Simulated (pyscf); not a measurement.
## Addition: silyl (SiH₃•) + ethylene (H₂C=CH₂) → •H₂C–CH₂–SiH₃

Gas phase, doublet surface, charge 0. Bonds broken: none. Bonds formed: Si1–C5. Structures and frequencies: ωB97X-D3(BJ)/def2-SVP in PySCF.

Transition state (Å):

```xyz
10

Si     0.6224     0.3516    -0.6894
H      1.5304     0.1213    -1.8648
H      1.4306     0.8538     0.4617
H     -0.4074     1.3683    -1.0590
C     -1.0741    -1.0677     0.8802
C     -1.4348    -0.0299     1.6643
H     -1.6772    -1.3650     0.0163
H     -0.2758    -1.7553     1.1774
H     -2.2773     0.6179     1.4023
H     -0.8714     0.2264     2.5672
```

One imaginary mode, 211i cm⁻¹; descent along it reached the two sides named.

```tsv
bond	change	reactant side (Å)	saddle	product side
Si1–C5	forms	3.4	2.7	1.902
```

Electronic energies relative to the separated reactants (eV):

| level | barrier | reaction energy | reverse barrier |
|---|---|---|---|
| ωB97X-D3(BJ)/def2-TZVP | -0.05 | -1.20 | 1.15 |
| PBE/def2-TZVP | -0.05 | -0.95 | 0.90 |
| r²SCAN/def2-TZVP | -0.06 | -1.11 | 1.05 |
| B3LYP-D3(BJ)/def2-TZVP | -0.05 | -0.98 | 0.93 |
| PBE0-D3(BJ)/def2-TZVP | -0.08 | -1.15 | 1.07 |
| M06-2X/def2-TZVP | 0.02 | -0.97 | 0.99 |
| ωB97M-D3(BJ)/def2-TZVP | 0.02 | -1.05 | 1.06 |
| HF/def2-TZVP | 0.28 | -0.90 | 1.17 |

With ωB97M-D3(BJ)/def2-TZVP energies and thermal terms (ideal gas, 1 atm, RRHO with modes under 100 cm⁻¹ raised to 100, one conformer, R ln 2 for chiral ones without a mode under 150 cm⁻¹), in eV:

| T (K) | ΔH‡ | ΔG‡ | ΔH | ΔG |
|---|---|---|---|---|
| 298 | 0.04 | 0.42 | -1.00 | -0.60 |
| 600 | 0.06 | 0.79 | -0.96 | -0.20 |
| 900 | 0.09 | 1.15 | -0.91 | +0.17 |
| 1200 | 0.11 | 1.50 | -0.86 | +0.53 |

At ωB97X-D3(BJ)/def2-TZVP, PBE, r²SCAN, B3LYP-D3(BJ), PBE0-D3(BJ) this geometry lies under the separated reactants. A saddle can do so where a weakly bound complex comes before it, and the barrier from that complex is not given here. All energies in the table are single points at the ωB97X-D3(BJ)/def2-SVP structures, so other levels' own saddles may differ. This saddle turned up in a search for another step; its sides and bond changes are read from the two ends of the descent. •H₂C–CH₂–SiH₃ lies 0.87 eV over its isomer H₃C–SiH•–CH₃ (electronic energy, ωB97M-D3(BJ)/def2-TZVP). One saddle was located; it need not be the lowest between these sides.
